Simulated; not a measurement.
Input file:

```yaml
crystal:
  periodic: [false, false, false]
  atoms:
    - {symbol: Ge, position_ang: [0.000000, 0.000000, 0.000000]}
    - {symbol: Be, position_ang: [0.000000, 0.000000, 2.167800]}
basis:
  gaussian: {orbitals: cc-pVDZ}
magnetization: {spin_polarized: true, initial_magnetization: 2}
hamiltonian: {xc: {name: revPBE}}
```

```sh
$ dft run in.yaml --threads 1 --pin off --events-out ev --progress --plain --max-ram 2393MiB
```

Output:

```
459 factors; integrals over basis functions are off by at most 9.3e-4 eV
mean field evaluation 1: about -56909.8428 eV, gradient 9.2e0 eV
mean field evaluation 2: about -56894.7228 eV, gradient 3.3e1 eV
mean field evaluation 4: about -56911.2600 eV, gradient 1.7e0 eV
mean field evaluation 8: about -56911.2999 eV, gradient 2.1e-1 eV
mean field evaluation 16: about -56911.3030 eV, gradient 7.4e-4 eV
mean field evaluation 32: about -56910.5567 eV, gradient 3.6e-6 eV
mean field -56911.30303325 eV, -2091.4518106054 hartree, gradient 6.7e-6 eV, S^2 2.078000; 6 other end points of the search recorded, 0 dependent functions left out
reference -56911.30306860 eV, -2091.4518119042 hartree; 19, 17 occupied and 22, 24 virtual orbitals, 459 factors
Total energy: -56911.30306860 eV, -2091.4518119042 hartree
```

Ran on 1 thread of Arm Neoverse V1, shared host: 2.7 s wall, 0.08 GiB peak host memory.
